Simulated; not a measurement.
# How the enthalpy of formation of GeSe (Pnma, No. 62) moves with the method

No measured value is used here.

```json
[
 {"level (code)": "LDA", "value (eV/atom)": "-0.223"},
 {"level (code)": "PBE", "value (eV/atom)": "-0.227"},
 {"level (code)": "PBEsol", "value (eV/atom)": "-0.233"},
 {"level (code)": "PBE-D3(BJ)", "value (eV/atom)": "-0.276"},
 {"level (code)": "PBE-D4", "value (eV/atom)": "-0.291"},
 {"level (code)": "HSE06", "value (eV/atom)": "-0.185"},
 {"level (code)": "PBE0", "value (eV/atom)": "-0.189"}
]
```

Formation is from diamond-type Ge and trigonal Se, with static-lattice energies at 0 K. Values are at the level's own equilibrium cell; HSE06 at the PBEsol cell, except that its Se reference was relaxed under HSE06, so small differences from PBE0 may come from geometry; PBE0 at the PBEsol cell. In the PBE-D3(BJ) and PBE-D4 runs an interatomic distance lies near a switch of the dispersion term, which can move the relaxed cell. The program's density-functional and Hartree–Fock values are scalar-relativistic unless marked +SOC, with PAW data made under PBE.

The program is a first-principles code.
